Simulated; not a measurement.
Cost and error against full CI for hydrogen isocyanide (multiplicity 1, 20 basis functions): one start relaxed (with any descent from a saddle) and its vibrations computed at each level with the program in 6-31G; correlated levels with the program's default frozen cores. Costs are ratios of processor time on one shared machine, given to one figure, and levels within a factor of 2 count as equal; they include the program's searches for a lower electronic state, finite-difference vibrations and, for the cheapest levels, a share of start-up time; FCI started from a pre-relaxed geometry, so its cost is a lower bound. The cheapest run took about 3 core-seconds; the ratios of the correlated levels grow steeply with the size of the molecule.

End geometry at FCI (restricted):

```xyz
3

C      1.1229     0.1725    -0.0132
N     -0.0652    -0.0101     0.0006
H     -1.0577    -0.1624     0.0126
```
Charge 0, spin multiplicity 1.

```csv
level,relative cost,geometry steps,largest bond-length error (Å),"mean absolute wavenumber error, modes matched by rank (cm⁻¹)"
MP2,1,5,0.002,24
HF,1,5,0.037,236
PBE,2,5,0.005,55
CCSD(T),2,5,0.001,3
FCI,900,3,zero by definition,zero by definition
```

FCI costs about 900 times the cheapest level here. Below it, the mean wavenumber error runs from 3 cm⁻¹ (CCSD(T)) to 236 cm⁻¹ (HF).

Full CI is exact within this basis and frozen core, and small bases are far from the limit.

FCI: Full CI is exact only within this basis and frozen core, and gives the lowest state of the symmetry of its starting determinant.
